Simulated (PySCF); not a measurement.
# SiH2S (SMILES [SiH]S) at FCI/STO-6G

Aim: the vertical ionisation energy of SiH2S at FCI/STO-6G, from 2 runs. The job is set up through a Python script.

The calculation is run with PySCF 2.14.0.

10 further runs of the same task are left out: 1 that didn't finish, 9 set aside as unsound or not needed.

## (1) Starting point

The species is SiH2S (4 atoms), meant as a singlet with charge 0. SMILES: `[SiH]S`. The coordinates come from a PBE0-D4/def2-TZVP relaxation.

Bond lengths: Si1–S2 2.115 Å, Si1–H3 1.525 Å, S2–H4 1.346 Å. Angles: Si1–S2–H4 97.5°, S2–Si1–H3 89.3°.

## (2) The energy at FCI/STO-6G

input.py reads:

```python
from pyscf import gto, mcscf
from pyscf import fci

molecule = gto.M(
    atom='''
Si    -0.496620    -2.030322     0.304435
S      0.359993     1.811869    -0.390417
H      1.922796    -2.250286     1.854577
H     -1.681289     2.354599    -1.806956
''',
    unit='bohr',
    verbose=3,
    max_memory=1860,
    basis='sto-6g',
    charge=0,
    spin=0,
)

mf = molecule.RHF()
mf.conv_tol = 1e-10
mf.kernel()
if not mf.converged:
    mf = mf.newton().run(mf.mo_coeff, mf.mo_occ)

cas = mcscf.CASCI(mf, mf.mo_coeff.shape[-1] - 10, (molecule.nelec[0] - 10, molecule.nelec[1] - 10))  # full CI above the frozen core
cas.fcisolver = fci.direct_spin0.FCI(molecule)  # even spin states alone
cas.kernel()
print('<S^2> = %.4f' % cas.fcisolver.spin_square(cas.ci, cas.ncas, cas.nelecas)[0])
e_final = cas.e_tot
print(f'total energy: {e_final:.8f} hartree')
```

On the command line:

```console
$ OMP_NUM_THREADS=1 python input.py
```

What it wrote:

```text
converged SCF energy = -685.172536589884
CASCI E = -685.258054975859  E(CI) = -26.5023773694943  S^2 = 0.0000000
<S^2> = 0.0000
total energy: -685.25805498 hartree
```

Run time: 1.5 s. Hardware: 1 thread of Intel Xeon Platinum 8259CL at 2.50GHz (Skylake/Cascade Lake), shared host; peak memory 0.13 GiB.

## (3) The doublet cation, same level

geometry.xyz reads:

```xyz
4
H2SSi
Si    -0.262800    -1.074400     0.161100
S      0.190500     0.958800    -0.206600
H      1.017500    -1.190800     0.981400
H     -0.889700     1.246000    -0.956200
```

run.py reads:

```python
from pyscf import gto, scf, mcscf

mol = gto.M(
    atom='geometry.xyz',
    charge=1,
    max_memory=1860,
    spin=1,
    basis='sto-6g',
    verbose=4,
)

mf = scf.ROHF(mol)
mf.conv_tol = 1e-10
mf.kernel()
if not mf.converged:
    mf = mf.newton().run(mf.mo_coeff, mf.mo_occ)

cas = mcscf.CASCI(mf, mf.mo_coeff.shape[-1] - 10, (mol.nelec[0] - 10, mol.nelec[1] - 10))  # full CI above the frozen core
cas.fix_spin_(ss=0.75)
cas.kernel()
etot = cas.e_tot
print(f'total energy: {etot:.8f} hartree')
```

On the command line:

```console
$ OMP_NUM_THREADS=1 python run.py
```

What it wrote:

```text
PySCF version 2.14.0

[INPUT] num. atoms = 4
[INPUT] num. electrons = 31
[INPUT] charge = 1
[INPUT] spin (= nelec alpha-beta = 2S) = 1
[INPUT] symmetry False subgroup None
[INPUT] Mole.unit = angstrom
[INPUT] Symbol           X                Y                Z      unit          X                Y                Z       unit  Magmom
[INPUT]  1 Si    -0.262800000000  -1.074400000000   0.161100000000 AA   -0.496620025536  -2.030321748233   0.304434878667 Bohr   0.0
[INPUT]  2 S      0.190500000000   0.958800000000  -0.206600000000 AA    0.359992826730   1.811869408233  -0.390417417335 Bohr   0.0
[INPUT]  3 H      1.017500000000  -1.190800000000   0.981400000000 AA    1.922796331745  -2.250285869132   1.854577218648 Bohr   0.0
[INPUT]  4 H     -0.889700000000   1.246000000000  -0.956200000000 AA   -1.681289333026   2.354598751208  -1.806956120309 Bohr   0.0

nuclear repulsion = 73.3930779719357
number of shells = 12
number of NR pGTOs = 120
number of NR cGTOs = 20
basis = sto-6g
ecp = {}

******** <class 'pyscf.scf.rohf.ROHF'> ********
method = ROHF
initial guess = minao
damping factor = 0
level_shift factor = 0
DIIS = <class 'pyscf.scf.diis.CDIIS'>
diis_start_cycle = 1
diis_space = 8
diis_damp = 0
SCF conv_tol = 1e-10
SCF conv_tol_grad = None
SCF max_cycles = 50
direct_scf = True
direct_scf_tol = 1e-13
num. doubly occ = 15  num. singly occ = 1
Set gradient conv threshold to 1e-05
init E= -684.710439039041
  HOMO = -0.180922865394712  LUMO = 0.0635283139808889  gap/eV = 6.65186
cycle= 1 E= -684.902751610697  delta_E= -0.192  |g|=  0.3  |ddm|= 1.72
  HOMO = -0.432055975083358  LUMO = -0.139080943498357  gap/eV = 7.97226
cycle= 2 E= -684.923855361586  delta_E= -0.0211  |g|= 0.239  |ddm|= 0.83
  HOMO = -0.394668048453155  LUMO = -0.0940064867141738  gap/eV = 8.18142
cycle= 3 E= -684.960304628333  delta_E= -0.0364  |g|= 0.0383  |ddm|= 0.417
  HOMO = -0.389976833298936  LUMO = -0.0926375942566539  gap/eV = 8.09101
cycle= 4 E= -684.963018500284  delta_E= -0.00271  |g|= 0.0129  |ddm|= 0.148
  HOMO = -0.394099052410947  LUMO = -0.0931967573117338  gap/eV = 8.18797
cycle= 5 E= -684.963359418731  delta_E= -0.000341  |g|= 0.00351  |ddm|= 0.0622
  HOMO = -0.394500022396992  LUMO = -0.0931786163276792  gap/eV = 8.19937
cycle= 6 E= -684.963383614328  delta_E= -2.42e-05  |g|= 0.000573  |ddm|= 0.0168
  HOMO = -0.394675202204367  LUMO = -0.0933558066006313  gap/eV = 8.19932
cycle= 7 E= -684.963384385757  delta_E= -7.71e-07  |g|= 0.000248  |ddm|= 0.00288
  HOMO = -0.394749890298292  LUMO = -0.0933864249834439  gap/eV = 8.20052
cycle= 8 E= -684.963384508837  delta_E= -1.23e-07  |g|= 9.97e-05  |ddm|= 0.000973
  HOMO = -0.394749107234405  LUMO = -0.0933980558546557  gap/eV = 8.20018
cycle= 9 E= -684.96338455091  delta_E= -4.21e-08  |g|= 2.1e-05  |ddm|= 0.000915
  HOMO = -0.39476867386553  LUMO = -0.0934059049362532  gap/eV = 8.20050
cycle= 10 E= -684.963384551498  delta_E= -5.88e-10  |g|= 1.89e-06  |ddm|= 8.96e-05
  HOMO = -0.394767600941293  LUMO = -0.0934055088920726  gap/eV = 8.20048
cycle= 11 E= -684.963384551504  delta_E= -6.59e-12  |g|= 7.24e-07  |ddm|= 1.02e-05
  HOMO = -0.394767712863222  LUMO = -0.0934055799749834  gap/eV = 8.20048
Extra cycle  E= -684.963384551506  delta_E= -1.59e-12  |g|= 4.71e-07  |ddm|= 2.36e-06
converged SCF energy = -684.963384551506

******** <class 'pyscf.mcscf.casci.CASCI'> ********
CAS (6e+5e, 10o), ncore = 10, nvir = 0
natorb = False
canonicalization = True
sorting_mo_energy = False
******** <class 'pyscf.fci.addons.SpinPenaltyFCISolver'> ********
max. cycles = 200
conv_tol = 1e-08
davidson only = True
linear dependence = 1e-12
level shift = 0.001
max iter space = 12
nroots = 1
pspace_size = 400
spin = None
Density matrix diagonal elements [1.99116804 1.96550739 1.96017341 1.93303202 1.88822463 1.01888667
 0.1227893  0.05110461 0.03377252 0.03534141]
CASCI converged
CASCI E = -685.066911327533  E(CI) = -26.3077569845599  S^2 = 0.7500000
total energy: -685.06691133 hartree
```

Wall time 2 s (1 thread of Intel Xeon Platinum 8259CL at 2.50GHz (Skylake/Cascade Lake), shared host); peak memory 0.13 GiB.

## (4) Summary of results

At FCI/STO-6G, 10 core orbitals frozen:

| quantity | value |
| --- | --- |
| singlet SiH2S: total energy | -685.25805 Eh |
| singlet SiH2S: dipole moment (Hartree–Fock density) | 1.25 D |
| singlet SiH2S: HOMO energy (Hartree–Fock orbitals) | -6.14 eV |
| singlet SiH2S: LUMO energy (Hartree–Fock orbitals) | 5.96 eV |
| singlet SiH2S: HOMO–LUMO gap (Hartree–Fock orbitals) | 12.10 eV |
| singlet SiH2S: correlation energy (10 core orbitals frozen) | -85.5 mEh |
| doublet cation: total energy | -685.06691 Eh |
| doublet cation: correlation energy (10 core orbitals frozen) | -103.5 mEh |
| vertical ionisation energy (to the doublet cation) | 5.201 eV |

In words: Removing an electron at fixed nuclei costs 5.20 eV (502 kJ/mol). In a minimal basis such a difference can be off by several eV, whatever the method.
